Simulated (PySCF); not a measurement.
acetone (C₃H₆O), SMILES CC(C)=O. Heavy atoms are numbered as in [CH3:1][C:2]([CH3:3])=[O:4]. Hydrogens are named by the atom that carries them.

Geometry: B3LYP-D3(BJ)/def2-SVP.

Calculation: PBE/def2-TZVP (PySCF).

ESP charges are fitted to the potential on shells at 1.4 to 2.0 van der Waals radii. Atomic charges (e), one atom of each kind:

```
atom      meta-Löwdin  Löwdin  Mulliken    IAO  ESP fit
--------  -----------  ------  --------  -----  -------
C1 (CH3)        -0.40   -0.28     -0.33  -0.49        ?
C2               0.38   -0.40      0.14   0.39        ?
O4              -0.39    0.15     -0.24  -0.40        ?
H on C1          0.13    0.14      0.12   0.16        ?
```

Problem. Fill in the missing entries. (An estimate is asked for; the answer gives what the named calculation found.)

Solution. 
- C1 (CH3), ESP fit: -0.70
- C2, ESP fit: 0.84
- O4, ESP fit: -0.52
- H on C1, ESP fit: 0.18

Problem. Give the Mayer and Wiberg (Löwdin basis) orders of the bonds. (An estimate is asked for; the answer gives what the named calculation found.)

Solution. 
```json
[
 {"bond": "C1–C2", "Mayer": "0.97", "Wiberg": "1.26"},
 {"bond": "C2–C3", "Mayer": "0.97", "Wiberg": "1.26"},
 {"bond": "C2–O4", "Mayer": "2.20", "Wiberg": "2.68"}
]
```
